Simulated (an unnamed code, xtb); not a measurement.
PBE against CCSD(T) for CH3O, multiplicity 2. Each level is taken at its own relaxed geometries (xtb for GFN1-xTB, GFN2-xTB; the unnamed code for the rest; where no basis is named, def2-TZVP; correlated levels with the program's default frozen cores; DFT functionals carry a dispersion term only where D3 is named).

The structure compared is the lowest at CCSD(T) among those that both levels reach and that pass the checks made (modes over 15 cm⁻¹, clear bonding, no singlet with degenerate open orbitals and, where defined, T1 under 0.022 for singlets or 0.03 for open shells and <S²> within 0.1 of the pure value). Its geometry at PBE:

```xyz
5

C     -0.4403    -0.0844    -0.0309
O      0.7060     0.6657     0.0242
H     -1.3459     0.4935     0.1353
H     -0.3934    -1.1498     0.1993
H      1.4737     0.0750    -0.0588
```
Charge 0, spin multiplicity 2.

| quantity | GFN1-xTB | GFN2-xTB | HF/STO-3G | PBE | r2SCAN | MP2/6-31G* | CCSD(T) |
|---|---|---|---|---|---|---|---|
| Cs saddle (mode on H atoms) above the C1 minimum (kcal/mol) | 0.7 | 0.1 | 1.6 | 0.2 | 0.2 | 1.1 | [?] |
| mean C–H bond (Å) | 1.084 | 1.072 | 1.088 | 1.089 | 1.082 | 1.083 | [?] |
| mean O–C bond (Å) | 1.367 | 1.365 | 1.394 | 1.371 | 1.367 | 1.375 | [?] |
| mean O–H bond (Å) | 0.966 | 0.963 | 0.990 | 0.972 | 0.963 | 0.971 | [?] |
| highest mode (cm⁻¹) | 3640 | 3552 | 4246 | 3705 | 3811 | 3797 | [?] |
| harmonic zero-point energy (kcal/mol) | 22.64 | 22.30 | 26.96 | 22.69 | 23.23 | 24.12 | [?] |

**Question.** Estimate the withheld CCSD(T) values from the levels shown.

**Answer.** 
- Cs saddle (mode on H atoms) above the C1 minimum (kcal/mol), CCSD(T): 0.4
- mean C–H bond (Å), CCSD(T): 1.083
- mean O–C bond (Å), CCSD(T): 1.370
- mean O–H bond (Å), CCSD(T): 0.965
- highest mode (cm⁻¹), CCSD(T): 3818
- harmonic zero-point energy (kcal/mol), CCSD(T): 23.49

PBE − CCSD(T): Cs saddle (mode on H atoms) above the C1 minimum (kcal/mol) -0.2; mean C–H bond (Å) +0.006; mean O–C bond (Å) +0.001; mean O–H bond (Å) +0.008; highest mode (cm⁻¹) -113; harmonic zero-point energy (kcal/mol) -0.81.

Energy differences are electronic, without zero-point terms. The ab initio and DFT runs are unrestricted. Only some starts were tried; other isomers or loose complexes may lie lower. Modes are matched by rank, not by symmetry. 

CCSD(T) is a level with limits of its own, so these are differences from it and not errors. Differences are taken before rounding.
Like structures have the same bonds, angles within 12° and torsions within 30°; open shells and d-metal species must also agree within 0.045 Å and 12 % in the top mode, and such a diatomic may not be both longer by over 0.015 Å and stiffer by over 3 % at one level, to screen out the grossest mismatches of electronic state.
GFN1-xTB, GFN2-xTB: This xTB method has no spin polarisation; the multiplicity only sets the occupations.
Bonds are judged by distance (1.2 times the sum of covalent radii, 1.32 for bridging hydrogen, 1.5 where pieces are held stiffly; atoms across a flat four-ring of two O, N, S or halogen bridges, and doubly bridged s-block atoms, are not joined).
